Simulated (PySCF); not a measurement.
# C5H12S (SMILES CC(C)(C)CS) at 6 levels

We compute a comparison of 6 runs (B3LYP/6-31G*, CAM-B3LYP/6-31G*, M06-2X/6-31G*, PBE0/6-31G*, wB97X/6-31G*, SCS-MP2/6-31G*) of C5H12S. Input form: a Python script.

The results are computed with PySCF 2.14.0.

1 further run of the same task is left out (set aside as unsound or not needed).

## (1) The molecule

C5H12S has 18 atoms, charge 0, and is taken as a singlet. SMILES: `CC(C)(C)CS`. The shape is that of a GFN2-xTB optimisation. This is one conformer, not always the lowest.

Some bond lengths: C1–C2 1.530 Å, C2–C3 1.532 Å, C2–C4 1.528 Å, C2–C5 1.533 Å, C5–S6 1.826 Å, C1–H7 1.087 Å, C1–H8 1.088 Å, C1–H9 1.089 Å, C3–H10 1.088 Å, C3–H11 1.087 Å, C3–H12 1.088 Å, C4–H13 1.088 Å, C4–H14 1.087 Å, C4–H15 1.087 Å, C5–H16 1.090 Å, C5–H17 1.090 Å. Some angles: C1–C2–C3 109.3°, C1–C2–C4 109.8°, C1–C2–C5 110.7°, C3–C2–C4 109.7°, C3–C2–C5 107.4°, C4–C2–C5 109.9°, C2–C5–S6 115.3°, C2–C1–H7 110.1°, C2–C1–H8 110.8°, C2–C1–H9 110.8°.

## (2) A single-point energy at B3LYP/6-31G(d) (spherical functions) (run 1)

job.py

```python
# neopentyl mercaptan
from pyscf import gto, dft

mol = gto.Mole()
mol.atom = '''
C     -1.219988    -2.465356    -0.486359
C      0.358273    -0.078008    -0.080824
C      2.937352    -0.811978     1.011722
C      0.721138     1.295369    -2.595558
C     -0.921090     1.685541     1.829784
S     -4.050741     2.822760     0.921771
H     -0.206207    -3.783950    -1.692930
H     -3.005742    -2.015355    -1.399739
H     -1.606834    -3.398710     1.306103
H      4.086230     0.857803     1.354064
H      3.941421    -2.029093    -0.304548
H      2.715404    -1.823094     2.788140
H      1.938897     2.934045    -2.355430
H      1.579376     0.042500    -3.978894
H     -1.087689     1.936856    -3.330264
H     -1.108740     0.774807     3.668280
H      0.190125     3.405457     2.055644
H     -5.261168     0.650406     1.289001
'''
mol.basis = '6-31g*'
mol.verbose = 3
mol.unit = 'bohr'
mol.max_memory = 1860
mol.build()

mf = dft.RKS(mol, xc='b3lyp')
mf.conv_tol = 1e-10
mf.grids.level = 5
mf.kernel()
if not mf.converged:
    mf = mf.newton().run(mf.mo_coeff, mf.mo_occ)

etot = mf.e_tot
print('E(%s) = %.9f' % ('B3LYP', etot))
```

Started as:

```bash
$ OMP_NUM_THREADS=1 python job.py
```

The log of the run:

```text
converged SCF energy = -595.946075459751
E(B3LYP) = -595.946075460
```

Wall time 93 s (1 thread of Intel Xeon at 2.50GHz (Skylake/Cascade Lake), shared host); peak memory 0.63 GiB.

## (3) A single-point energy at CAM-B3LYP/6-31G(d) (spherical functions) (run 2)

input.xyz

```xyz
18
C5H12S
C     -0.645590    -1.304610    -0.257370
C      0.189590    -0.041280    -0.042770
C      1.554380    -0.429680     0.535380
C      0.381610     0.685480    -1.373510
C     -0.487420     0.891950     0.968280
S     -2.143560     1.493740     0.487780
H     -0.109120    -2.002380    -0.895860
H     -1.590570    -1.066480    -0.740710
H     -0.850300    -1.798520     0.691160
H      2.162340     0.453930     0.716540
H      2.085710    -1.073750    -0.161160
H      1.436930    -0.964740     1.475420
H      1.026020     1.552630    -1.246440
H      0.835770     0.022490    -2.105540
H     -0.575580     1.024940    -1.762300
H     -0.586720     0.410010     1.941170
H      0.100610     1.802090     1.087800
H     -2.784090     0.344180     0.682110
```

calc.py

```python
# neopentyl mercaptan
from pyscf import gto, dft

mol = gto.M(
    atom='input.xyz',
    verbose=3,
    basis='6-31g*',
    max_memory=1860,
)

calc0 = dft.RKS(mol, xc='cam-b3lyp')
calc0.conv_tol = 1e-10
calc0.grids.level = 5
calc0.kernel()
if not calc0.converged:
    calc0 = calc0.newton().run(calc0.mo_coeff, calc0.mo_occ)

etot = calc0.e_tot
print('E = %.10f Eh' % etot)
```

Started as:

```bash
$ OMP_NUM_THREADS=1 python calc.py
```

The log of the run:

```text
converged SCF energy = -595.809087182786
E = -595.8090871828 Eh
```

It took 3.2 min on 1 thread of Intel Xeon at 2.50GHz (Skylake/Cascade Lake), shared host; peak memory 0.63 GiB.

Runs 3 to 5 aren't shown in full; the table further down has their settings and results.

## (4) A single-point energy at SCS-MP2/6-31G(d) (spherical functions) (run 6)

job.py

```python
# neopentyl mercaptan
from pyscf import gto, scf, mp

mol = gto.M(
    atom='''
C       -0.645590      -1.304610      -0.257370
C        0.189590      -0.041280      -0.042770
C        1.554380      -0.429680       0.535380
C        0.381610       0.685480      -1.373510
C       -0.487420       0.891950       0.968280
S       -2.143560       1.493740       0.487780
H       -0.109120      -2.002380      -0.895860
H       -1.590570      -1.066480      -0.740710
H       -0.850300      -1.798520       0.691160
H        2.162340       0.453930       0.716540
H        2.085710      -1.073750      -0.161160
H        1.436930      -0.964740       1.475420
H        1.026020       1.552630      -1.246440
H        0.835770       0.022490      -2.105540
H       -0.575580       1.024940      -1.762300
H       -0.586720       0.410010       1.941170
H        0.100610       1.802090       1.087800
H       -2.784090       0.344180       0.682110
''',
    max_memory=1860,
    verbose=3,
    basis='6-31g*',
)

myscf = scf.RHF(mol)
myscf.conv_tol = 1e-10
myscf.kernel()
if not myscf.converged:
    myscf = myscf.newton().run(myscf.mo_coeff, myscf.mo_occ)

pt = mp.MP2(myscf, frozen=10).run()
energy = myscf.e_tot + 1.2 * pt.e_corr_os + pt.e_corr_ss / 3
print('Final energy', energy)
```

Started as:

```bash
$ OMP_NUM_THREADS=1 python job.py
```

The log of the run:

```text
converged SCF energy = -593.834374510662
E(RMP2) = -594.614431301954  E_corr = -0.780056791291616
E(SCS-RMP2) = -594.609002078672  E_corr = -0.774627568009199
Final energy -594.6090020786717
```

Wall time 13 s (1 thread of Intel Xeon at 2.50GHz (Skylake/Cascade Lake), shared host); peak memory 0.36 GiB.

## (5) All runs side by side

| run | level | integration grid | frozen core orbitals | energy (Eh) | dipole moment (D) of the reference | HOMO energy (eV) | LUMO energy (eV) | wall time |
| --- | --- | --- | --- | --- | --- | --- | --- | --- |
| 1 | B3LYP/6-31G* (spherical functions) | 5 | – | -595.946075 | 1.77 | -6.33 | 0.91 | 93 s |
| 2 | CAM-B3LYP/6-31G* (spherical functions) | 5 | – | -595.809087 | 1.79 | -7.93 | 2.30 | 3.2 min |
| 3 | M06-2X/6-31G* (spherical functions) | 5 | – | -595.800095 | 1.78 | -7.81 | 1.99 | 2.5 min |
| 4 | PBE0/6-31G* (spherical functions) | 5 | – | -595.543178 | 1.84 | -6.61 | 1.14 | 84 s |
| 5 | wB97X/6-31G* (spherical functions) | 5 | – | -595.878721 | 1.83 | -9.03 | 3.32 | 3.2 min |
| 6 | SCS-MP2/6-31G* (spherical functions) | – | 10 | -594.609002 | 1.84 | -9.54 | 4.81 | 13 s |

## (6) Summary of results

| quantity | value |
| --- | --- |
| run 6: total energy | -594.60900 Eh |
| run 6: dipole moment (Hartree–Fock density) | 1.84 D |
| run 6: HOMO energy (Hartree–Fock orbitals) | -9.54 eV |
| run 6: LUMO energy (Hartree–Fock orbitals) | 4.81 eV |
| run 6: HOMO–LUMO gap (Hartree–Fock orbitals) | 14.35 eV |
| run 6: correlation energy (10 core orbitals frozen) | -774.6 mEh |

What this shows: Over runs 1, 2, 3, 4, 5 the dipole moment (its size) runs from 1.77 D (B3LYP/6-31G*) to 1.84 D (PBE0/6-31G*). Over runs 1, 2, 3, 4, 5 the HOMO–LUMO gap runs from 7.24 eV (B3LYP/6-31G*) to 12.35 eV (wB97X/6-31G*). Totals of different functionals can't be ranked against each other. All runs together took 12 min, the longest 3.2 min.
